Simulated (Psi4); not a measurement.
# [NH3]+ (SMILES [NH3+]): ROCISDT/6-31G(d) (Cartesian functions, calc s squared yes), part 2 of 2

Psi4 1.11.

### Step 3. The distorted shape

h3n.json

```json
{
  "schema_name": "qcschema_input",
  "schema_version": 1,
  "molecule": {
    "schema_name": "qcschema_molecule",
    "schema_version": 2,
    "symbols": ["N", "H", "H", "H"],
    "geometry": [0.08661182, -0.07040931, -0.0835618, 0.98869148, -0.63261228, 1.5158835, -1.84664793, -0.46097979, -0.07935338, 1.07374805, 0.94186407, -1.38399573],
    "molecular_charge": 1,
    "molecular_multiplicity": 2
  },
  "driver": "energy",
  "model": {
    "method": "cisdt",
    "basis": "6-31G*"
  },
  "keywords": {
    "reference": "rohf",
    "scf_type": "pk",
    "freeze_core": true,
    "num_roots": 2,
    "calc_s_squared": true
  }
}
```

Run with:

```
$ psi4 --qcschema h3n.json -n 1 --memory 1600MB
```

stdout:

```text
Psi4 1.11 release

   => Loading Basis Set <=

    Name: 6-31G*
    Role: ORBITAL
    Keyword: BASIS

         ---------------------------------------------------------
                                   SCF
                             ROHF Reference
                        1 Threads,   1525 MiB Core
         ---------------------------------------------------------

  ==> Geometry <==

    Molecular point group: c1
    Full point group: C1

    Geometry (in Bohr), charge = 1, multiplicity = 2:

       Center              X                  Y                   Z               Mass
    ------------   -----------------  -----------------  -----------------  -----------------
         N            0.002607017098    -0.003521883296    -0.017947999493    14.003074004430
         H            0.904686677098    -0.565724853296     1.581497300507     1.007825032230
         H           -1.930652732902    -0.394092363296    -0.013739579493     1.007825032230
         H            0.989743247098     1.008751496704    -1.318381929493     1.007825032230

  Running in c1 symmetry.

  Rotational constants: A =     11.59665  B =      9.75576  C =      5.30878 [cm^-1]
  Rotational constants: A = 347658.86788  B = 292470.29403  C = 159153.18186 [MHz]
  Nuclear repulsion =   11.734280502513421

  Charge       = 1
  Multiplicity = 2
  Electrons    = 9
  Nalpha       = 5
  Nbeta        = 4

  ==> Algorithm <==

  SCF Algorithm Type is PK.
  DIIS enabled.
  MOM disabled.
  Fractional occupation disabled.
  Guess Type is SAD.
  Energy threshold   = 1.00e-08
  Density threshold  = 1.00e-08
  Integral threshold = 1.00e-12

  ==> Primary Basis <==

  Basis Set: 6-31G*
    Blend: 6-31G*
    Number of shells: 12
    Number of basis functions: 21
    Number of Cartesian functions: 21
    Spherical Harmonics?: false
    Max angular momentum: 2

  ==> Integral Setup <==

  Using in-core PK algorithm.
   Calculation information:
      Number of atoms:                   4
      Number of AO shells:              12
      Number of primitives:             27
      Number of atomic orbitals:        21
      Number of basis functions:        21

      Integral cutoff                 1.00e-12
      Number of threads:                 1

  Performing in-core PK
  Using 53592 doubles for integral storage.
  We computed 3081 shell quartets total.
  Whereas there are 3081 unique shell quartets.

  ==> DiskJK: Disk-Based J/K Matrices <==

    J tasked:                  Yes
    K tasked:                  Yes
    wK tasked:                  No
    Memory [MiB]:             1144
    Schwarz Cutoff:          1E-12

  Minimum eigenvalue in the overlap matrix is 2.5584271594E-02.
  Reciprocal condition number of the overlap matrix is 5.0034325356E-03.
    Using symmetric orthogonalization.

  ==> Pre-Iterations <==

  SCF Guess: Superposition of Atomic Densities via on-the-fly atomic UHF (no occupation information).

   -------------------------
    Irrep   Nso     Nmo
   -------------------------
     A         21      21
   -------------------------
    Total      21      21
   -------------------------

  ==> Iterations <==

                        Total Energy        Delta E     RMS |[F,P]|

   @ROHF iter SAD:   -55.64599884613626   -5.56460e+01   0.00000e+00
   @ROHF iter   1:   -55.83837225302687   -1.92373e-01   6.88875e-03 DIIS
   @ROHF iter   2:   -55.86346918366159   -2.50969e-02   2.10142e-03 DIIS
   @ROHF iter   3:   -55.86520111790670   -1.73193e-03   7.56405e-04 DIIS
   @ROHF iter   4:   -55.86541175978005   -2.10642e-04   8.16792e-05 DIIS
   @ROHF iter   5:   -55.86541544091404   -3.68113e-06   9.58096e-06 DIIS
   @ROHF iter   6:   -55.86541551079200   -6.98780e-08   1.92215e-06 DIIS
   @ROHF iter   7:   -55.86541551316363   -2.37164e-09   5.94369e-07 DIIS
   @ROHF iter   8:   -55.86541551339480   -2.31168e-10   1.36644e-07 DIIS
   @ROHF iter   9:   -55.86541551340753   -1.27329e-11   2.23345e-08 DIIS
   @ROHF iter  10:   -55.86541551340790   -3.69482e-13   3.41763e-09 DIIS
  Energy and wave function converged.

  ==> Post-Iterations <==

    Orbital Energies [Eh]
    ---------------------

    Doubly Occupied:

       1A    -15.999135     2A     -1.520030     3A     -1.060806
       4A     -1.033360

    Singly Occupied:

       5A     -0.556244

    Virtual:

       6A     -0.076403     7A      0.014445     8A      0.023074
       9A      0.545154    10A      0.580350    11A      0.620422
      12A      0.675962    13A      0.829530    14A      0.848235
      15A      0.939454    16A      1.556782    17A      1.568649
      18A      2.041463    19A      2.180208    20A      2.300465
      21A      3.666884

    Final Occupation by Irrep:
              A
    DOCC [     4 ]
    SOCC [     1 ]
    NA   [     5 ]
    NB   [     4 ]

  @ROHF Final Energy:   -55.86541551340790

   => Energetics <=

    Nuclear Repulsion Energy =             11.7342805025134211
    One-Electron Energy =                 -95.0627605874373245
    Two-Electron Energy =                  27.4630645715160071
    Total Energy =                        -55.8654155134079033

Computation Completed

Properties will be evaluated at   0.000000,   0.000000,   0.000000 [a0]

Properties computed using the SCF density matrix

 Multipole Moments:

 ------------------------------------------------------------------------------------
     Multipole            Electronic (a.u.)      Nuclear  (a.u.)        Total (a.u.)
 ------------------------------------------------------------------------------------

 L = 1.  Multiply by 2.5417464519 to convert [e a0] to [Debye]
 Dipole X            :         -0.0054625           -0.0179737           -0.0234362
 Dipole Y            :         -0.0027410            0.0242811            0.0215401
 Dipole Z            :         -0.0470346            0.1237398            0.0767052
 Magnitude           :                                                    0.0830477

 ------------------------------------------------------------------------------------

	total time  =          0 seconds =       0.00 minutes
 MINTS: Wrapper to libmints.

   Calculation information:
      Number of threads:                 1
      Number of atoms:                   4
      Number of AO shells:              12
      Number of SO shells:              12
      Number of primitives:             27
      Number of atomic orbitals:        21
      Number of basis functions:        21

      Number of irreps:                  1
      Integral cutoff                 1.00e-12
      Number of functions per irrep: [  21 ]

 OEINTS: Overlap, kinetic, potential, dipole, and quadrupole integrals
         stored in file 35.

      Computing two-electron integrals...done
      Computed 20724 non-zero two-electron integrals.
        Stored in file 33.

         ---------------------------------------------------------
                          Configuration Interaction
                            (a 'D E T C I' module)

         ---------------------------------------------------------

Warning: iopen=0,opentype!=closed. Making iopen=1

   ==> Parameters <==

    EX LEVEL       =        3      H0 BLOCKSIZE  =     1000
    VAL EX LEVEL   =        0      H0 GUESS SIZE =     1000
    H0COUPLINGSIZE =        0      H0 COUPLING   =       NO
    MAXITER        =       24      NUM PRINT     =       20
    NUM ROOTS      =        2      ICORE         =        1
    PRINT LVL      =        1      FCI           =       NO
    R CONV         = 1.00e-04      MIXED         =      YES
    E CONV         = 1.00e-06      MIXED4        =      YES
    R4S            =       NO      REPL OTF      =       NO
    DIAG METHOD    =      SEM      FOLLOW ROOT   =        0
    PRECONDITIONER = DAVIDSON      UPDATE        = DAVIDSON
    S              =   0.5000      Ms0           =       NO
    GUESS VECTOR   =  H0BLOCK      OPENTYPE      = HIGHSPIN
    COLLAPSE SIZE  =        1      HD AVG        = EVANGELISTI
    MAX NUM VECS   =       50      REF SYM       =     AUTO
    IOPEN        =      YES

    EX ALLOW       =  1  1  1
    STATE AVERAGE  =  0(1.00)

   ==> CI Orbital and Space information <==

    RAS1 LVL      =        3      A RAS3 MAX    =        3
    RAS1 MIN      =        4      B RAS3 MAX    =        3
    A RAS1 LVL    =        3      RAS4 LVL      =       20
    A RAS1 MIN    =        1      A RAS4 MAX    =        0
    A RAS1 MAX    =        4      B RAS4 MAX    =        0
    B RAS1 LVL    =        3      RAS4 MAX      =        0
    B RAS1 MIN    =        0      A RAS34 MAX   =        3
    B RAS1 MAX    =        3      B RAS34 MAX   =        3
    RAS3 LVL      =        4      RAS34 MAX     =        3
    RAS3 MAX      =        3
   ------------------------------------
               Space    Total     A
   ------------------------------------
                 Nso       21    21
                 Nmo       21    21
               Ndocc        4     4
               Nsocc        1     1
   ------------------------------------
              CI Spaces
   ------------------------------------
        Dropped DOCC        1     1
                RAS1        4     4
                RAS2        0     0
                RAS3       16    16
                RAS4        0     0
      Active (total)       20    20
        Dropped UOCC        0     0
   ------------------------------------

   ==> Setting up CI strings <==

    There are 3025 alpha and 1140 beta strings
    The CI space requires 119220 (1.19E+05) determinants and 10 blocks

   ==> Transforming CI integrals <==

	Presorting SO-basis two-electron integrals.
	Sorting File: SO Ints (nn|nn) nbuckets = 1
	Constructing frozen core operators
	Starting first half-transformation.
	Sorting half-transformed integrals.
	First half integral transformation complete.
	Starting second half-transformation.
	Two-electron integral transformation complete.

   ==> Starting CI iterations <==

    H0 Block Eigenvalue = -55.90921980

    Simultaneous Expansion Method (Block Davidson Method)
    Using 2 initial trial vectors

    Computed <S^2> vector 0 =    0.750000000000005

    Computed <S^2> vector 1 =    0.749999999999992

     Iter   Root       Total Energy       Delta E      C RMS

   @CI  0:     0    -55.909219802290   -1.9818E+01   6.4593E-01
   @CI  0:     1    -55.646510059076   -1.9556E+01   6.5566E-01

   @CI  1:     0    -56.016117537552   -1.0690E-01   1.1568E-01
   @CI  1:     1    -55.760352287879   -1.1384E-01   1.2515E-01

   @CI  2:     0    -56.019276458536   -3.1589E-03   2.5964E-02
   @CI  2:     1    -55.764165525343   -3.8132E-03   3.0806E-02

   @CI  3:     0    -56.019450519731   -1.7406E-04   6.3353E-03
   @CI  3:     1    -55.764423592825   -2.5807E-04   7.9140E-03

   @CI  4:     0    -56.019462013997   -1.1494E-05   1.6385E-03
   @CI  4:     1    -55.764441806726   -1.8214E-05   2.0918E-03

   @CI  5:     0    -56.019462831230   -8.1723E-07   4.0989E-04
   @CI  5:     1    -55.764443161468   -1.3547E-06   7.1039E-04

   @CI  6:     0    -56.019462879402   -4.8172E-08   1.1231E-04
   @CI  6:     1    -55.764443345043   -1.8358E-07   3.3869E-04

   @CI  7:     0    -56.019462883215   -3.8130E-09   4.0246E-05 c
   @CI  7:     1    -55.764443399521   -5.4477E-08   1.8196E-04

   @CI  8:     0    -56.019462883301   -8.6249E-11   3.8720E-05 c
   @CI  8:     1    -55.764443424077   -2.4556E-08   1.6436E-04

   @CI  9:     0    -56.019462883307   -5.5884E-12   3.8701E-05 c
   @CI  9:     1    -55.764443448471   -2.4394E-08   1.9520E-04

   @CI 10:     0    -56.019462883340   -3.2628E-11   3.7605E-05 c
   @CI 10:     1    -55.764443474744   -2.6273E-08   1.5827E-04

   @CI 11:     0    -56.019462883360   -2.0073E-11   3.7184E-05 c
   @CI 11:     1    -55.764443488293   -1.3549E-08   9.4748E-05 c

    Computed <S^2> vector 0 =    0.750000000000007

    Computed <S^2> vector 1 =    0.749999999999999

   ==> Energetics <==

    SCF energy =          -55.865415513407903
    Total CI energy =     -56.019462883359687

   ==> CISDT root 0 information <==

    CISDT Root 0 energy =   -56.019462883359687

   The 20 most important determinants:

    *   1   -0.973760  (    0,    0)  2AX 3AX 4AX 5AA
    *   2    0.036974  (    1,    3)  2AA 3AX 4AX 5AB 6AA
    *   3   -0.034990  (    6,   10)  2AX 3AX 5AA 7AX
    *   4    0.034446  (   25,    3)  2AA 3AX 4AX 5AB 12AA
    *   5   -0.030517  (   11,   17)  2AX 4AX 5AA 8AX
    *   6   -0.029210  (   30,   46)  2AX 3AX 5AA 13AX
    *   7   -0.028723  (   35,   53)  2AX 4AX 5AA 14AX
    *   8   -0.027090  (   30,   10)  2AX 3AX 5AA 7AB 13AA
    *   9   -0.026528  (    6,   46)  2AX 3AX 5AA 7AA 13AB
    *  10   -0.024993  (   35,   17)  2AX 4AX 5AA 8AB 14AA
    *  11   -0.024545  (   11,   53)  2AX 4AX 5AA 8AA 14AB
    *  12   -0.023797  (    5,    1)  2AX 3AX 4AA 5AB 7AA
    *  13   -0.023729  (   46,    3)  2AA 3AX 4AB 5AX 17AA
    *  14   -0.023655  (   43,    3)  2AA 3AB 4AX 5AX 16AA
    *  15   -0.023008  (   49,    3)  2AA 3AX 4AX 5AB 18AA
    *  16   -0.022276  (   17,   10)  2AX 3AX 4AA 7AB 10AA
    *  17   -0.022184  (   17,   17)  2AX 3AA 4AX 8AB 10AA
    *  18   -0.021662  (    9,    2)  2AX 3AA 4AX 5AB 8AA
    *  19   -0.021506  (   23,   35)  2AX 4AX 5AA 11AX
    *  20   -0.021434  (   17,   46)  2AX 3AX 4AA 10AA 13AB

   ==> CISDT root 1 information <==

    CISDT Root 1 energy =   -55.764443488293445

   The 20 most important determinants:

    *   1   -0.967212  (    0,    1)  2AX 3AX 4AA 5AX
    *   2    0.049750  (    0,   28)  2AX 3AX 4AA 5AA 10AB
    *   3    0.049602  (   17,   28)  2AX 3AX 4AA 10AX
    *   4   -0.048339  (    5,    0)  2AX 3AX 4AX 7AA
    *   5    0.047888  (    0,    2)  2AX 3AA 4AX 5AX
    *   6    0.042061  (   17,    1)  2AX 3AX 4AA 5AB 10AA
    *   7   -0.034092  (   45,    3)  2AA 3AX 4AX 5AB 17AA
    *   8   -0.029532  (   26,    3)  2AA 3AX 4AB 5AX 12AA
    *   9   -0.029102  (   11,   19)  2AX 4AA 5AX 8AX
    *  10   -0.027134  (   35,   55)  2AX 4AA 5AX 14AX
    *  11   -0.025806  (   26,    2)  2AX 3AA 4AB 5AX 12AA
    *  12   -0.023302  (   35,   19)  2AX 4AA 5AX 8AB 14AA
    *  13   -0.023254  (   11,   55)  2AX 4AA 5AX 8AA 14AB
    *  14   -0.022998  (   14,    1)  2AX 3AX 5AX 9AA
    *  15   -0.022922  (   27,    1)  2AX 3AB 4AA 5AX 12AA
    *  16    0.022411  (    6,   28)  2AX 3AX 5AA 7AA 10AB
    *  17   -0.022015  (    4,   28)  2AB 3AX 4AA 5AA 6AA 10AB
    *  18    0.021907  (   11,   28)  2AX 3AB 4AA 5AA 8AA 10AB
    *  19   -0.021808  (   23,   37)  2AX 4AA 5AX 11AX
    *  20    0.021714  (   41,   64)  2AX 3AX 4AA 16AX

		 "A good bug is a dead bug"

			 - Starship Troopers

		 "I didn't write FORTRAN.  That's the problem."

    Psi4 run time: 0:00:06.26
```

The result, in JSON:

```text
{
 "driver": "energy",
 "model": {
  "method": "cisdt",
  "basis": "6-31G*"
 },
 "success": true,
 "return_result": -56.01946288335969,
 "properties": {
  "calcinfo_nbasis": 21,
  "calcinfo_nmo": 21,
  "calcinfo_nalpha": 5,
  "calcinfo_nbeta": 4,
  "calcinfo_natom": 4,
  "nuclear_repulsion_energy": 11.734280502513421,
  "return_energy": -56.01946288335969,
  "scf_one_electron_energy": -95.06276058743732,
  "scf_two_electron_energy": 27.463064571516007,
  "scf_dipole_moment": [-0.02343615823470345, 0.02154005990742128, 0.07670524004735121],
  "scf_total_energy": -55.8654155134079,
  "scf_iterations": 10
 }
}
```

Wall time 7.2 s (1 thread of INTEL XEON PLATINUM 8581C at 2.10GHz (Emerald Rapids), shared host); peak memory 0.19 GiB.

### Step 4. Summary of results

This closing draws on all 2 parts.

At ROCISDT/6-31G* (Cartesian functions, calc s squared yes), 1 core orbital frozen:

| quantity | value |
| --- | --- |
| first shape: total energy | -56.02169 Eh |
| first shape: correlation energy (1 core orbital frozen) | -154.1 mEh |
| first shape: lowest excitation energy | 7.29 eV |
| distorted shape: total energy | -56.01946 Eh |
| distorted shape: correlation energy (1 core orbital frozen) | -154.0 mEh |
| distorted shape: lowest excitation energy | 6.94 eV |
| energy change with the atoms displaced | 0.061 eV |

In words: With the atoms displaced the energy rises by 0.06 eV (5.8 kJ/mol). The first shape isn't relaxed at this level, so the change isn't measured from a minimum. 
